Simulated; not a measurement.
**singlet [BF2]+: levels of theory compared**

Aim: a comparison of 5 runs (B3LYP/STO-3G, CAM-B3LYP/STO-3G, HSE06/STO-3G, CCSDT(Q)/STO-3G, CCSD/STO-3G) of singlet [BF2]+. 

Program for the calculation: unnamed code.

36 further runs of the same task are left out: 36 set aside as unsound or not needed.

**1. Starting point**

[BF2]+ has 3 atoms, charge +1, and is taken as a singlet. As SMILES of the parent species, `F[B]F`. The shape is that of a PBE0-D4/def2-TZVP optimisation. That shape belongs to the parent species and isn't relaxed for this state.

Bond lengths: F1–B2 1.306 Å, B2–F3 1.306 Å. Angles: F1–B2–F3 121.1°.

**2. A single-point energy at B3LYP/STO-3G (run 1)**

File in.yaml:

```yaml
crystal:
  periodic: [false, false, false]
  atoms:
    - symbol: F
      position_ang: [0.513100, -1.044300, 0.160000]
    - symbol: B
      position_ang: [0.279000, 0.240500, 0.181300]
    - symbol: F
      position_ang: [-0.802900, 0.738900, -0.354600]
basis:
  gaussian:
    orbitals: STO-3G
total_charge: 1
hamiltonian:
  xc: {name: B3LYP}
accuracy: high
```

Started as:

```sh
dft run in.yaml --threads 1 --pin off --max-ram 2610MiB --events-out events.jsonl --progress --plain --runs-dir runs
```

Output:

```text
Warning: RAYON_NUM_THREADS=1 ignored (pool sized by the plan → 1); use --threads N
Functional definition: B3LYP
  name "B3LYP"
  parameter a0 = 0.2
  parameter ax = 0.72
  parameter ac = 0.81
  exchange = (1 - a0 - ax)*slater_x + ax*b88_x + a0*exact_x
  correlation = (1 - ac)*vwn_rpa_c + ac*lyp_c
250 factors; integrals over basis functions are off by at most 3.9e-8 eV
mean field evaluation 1: about -6010.1682 eV, gradient 3.9e1 eV
mean field evaluation 2: about -5987.9225 eV, gradient 1.0e2 eV
mean field evaluation 4: about -6015.9508 eV, gradient 1.1e0 eV
mean field evaluation 8: about -6015.9223 eV, gradient 1.3e-1 eV
mean field evaluation 16: about -6015.9223 eV, gradient 7.5e-9 eV
mean field -6015.92233673 eV, -221.0810681361 hartree, gradient 1.5e-8 eV, S^2 0.000000; 0 other end points of the search recorded, 0 dependent functions left out
reference -6015.92235488 eV, -221.0810688030 hartree; 11, 11 occupied and 4, 4 virtual orbitals, 250 factors
Total energy: -6015.92235488 eV, -221.0810688030 hartree
```

Run time: 0.46 s. Hardware: 1 thread of Intel Xeon Platinum 8488C (Sapphire Rapids), shared host.

**3. A single-point energy at CAM-B3LYP/STO-3G (run 2)**

File job.yaml:

```yaml
basis:
  gaussian: {orbitals: STO-3G}
crystal:
  periodic: [false, false, false]
  atoms:
    - {symbol: F, position_ang: [0.513100, -1.044300, 0.160000]}
    - {symbol: B, position_ang: [0.279000, 0.240500, 0.181300]}
    - {symbol: F, position_ang: [-0.802900, 0.738900, -0.354600]}
total_charge: 1
hamiltonian: {xc: {name: CAM-B3LYP}}
accuracy: high
```

Started as:

```sh
dft run job.yaml --threads 1 --pin off --max-ram 2610MiB --events-out events.jsonl --progress --plain --runs-dir runs
```

Output:

```text
Warning: RAYON_NUM_THREADS=1 ignored (pool sized by the plan → 1); use --threads N
Functional definition: CAM-B3LYP
  name "CAM-B3LYP"
  parameter alpha = 0.19
  parameter beta = 0.46
  parameter omega = 0.33/bohr
[... 1 set-up line as earlier in the session ...]
  exchange = (1 - alpha - beta)*b88_x + beta*b88_x_sr(omega) + alpha*exact_x + beta*exact_x_lr(omega)
  correlation = (1 - ac)*vwn5_c + ac*lyp_c
250 factors; integrals over basis functions are off by at most 3.9e-8 eV
126 factors; integrals over basis functions are off by at most 8.2e-10 eV
mean field evaluation 1: about -6007.4090 eV, gradient 4.0e1 eV
mean field evaluation 2: about -5999.8481 eV, gradient 7.4e1 eV
mean field evaluation 4: about -6013.7495 eV, gradient 5.6e-1 eV
mean field evaluation 8: about -6013.7175 eV, gradient 7.4e-3 eV
mean field evaluation 16: about -6013.7175 eV, gradient 5.5e-8 eV
mean field -6013.71749068 eV, -221.0000415384 hartree, gradient 5.6e-8 eV, S^2 0.000000; 0 other end points of the search recorded, 0 dependent functions left out
reference -6013.71749949 eV, -221.0000418620 hartree; 11, 11 occupied and 4, 4 virtual orbitals, 250 factors
Total energy: -6013.71749949 eV, -221.0000418620 hartree
```

It took 0.5 s on 1 thread of Intel Xeon Platinum 8488C (Sapphire Rapids), shared host.

Runs 3 to 4 aren't shown in full; the table further down has their settings and results.

**4. The energy at CCSD/STO-3G (run 5)**

File input.yaml:

```yaml
crystal:
  periodic: [false, false, false]
  atoms:
    - {symbol: F, position_ang: [0.513100, -1.044300, 0.160000]}
    - {symbol: B, position_ang: [0.279000, 0.240500, 0.181300]}
    - {symbol: F, position_ang: [-0.802900, 0.738900, -0.354600]}
basis:
  gaussian:
    orbitals: STO-3G
total_charge: 1
magnetization:
  spin_polarized: false
correlation:
  method: ccsd
  frozen_orbitals: {B: 1, F: 1}
accuracy: high
scf:
  omitted_lower_state_checks: [cluster_reference, increment]
```

Started as:

```sh
dft run input.yaml --threads 1 --pin off --max-ram 2610MiB --events-out events.jsonl --progress --plain --runs-dir runs
```

Output:

```text
Warning: RAYON_NUM_THREADS=1 ignored (pool sized by the plan → 1); use --threads N
[... 11 lines left out ...]
3 core orbitals not correlated: weight in the atoms' cores, before any rotation towards them, 1.000 or more for the frozen orbitals, at most 0.000 for the correlated occupied ones
[... 23 lines left out ...]
Total energy: -5995.80916138 eV, -220.3419225754 hartree
Checks for a lower state left out: cluster_reference, increment
```

Run time: 0.16 s. Hardware: 1 thread of Intel Xeon Platinum 8488C (Sapphire Rapids), shared host.

**5. The series**

```csv
run,level,frozen core orbitals,energy (Eh),wall time
1,B3LYP/STO-3G,–,-221.081069,0.46 s
2,CAM-B3LYP/STO-3G,–,-221.000042,0.5 s
3,HSE06/STO-3G,–,-220.891546,0.54 s
4,CCSDT(Q)/STO-3G,3,-220.360069,0.46 s
5,CCSD/STO-3G,3,-220.341923,0.16 s
```

**6. What came out**

```
                                          quantity          value
                               run 5: total energy  -220.34192 Eh
run 5: correlation energy (3 core orbitals frozen)     -128.1 mEh
                              run 5: T1 diagnostic          0.030
```

**Reading.** Totals of different functionals can't be ranked against each other. In run 5 the T1 diagnostic is large, so a single reference may not serve. In runs 1, 2, 3, 4, 5 the basis is minimal, so the values are rough. All runs together took 2.1 s, the longest 0.54 s.
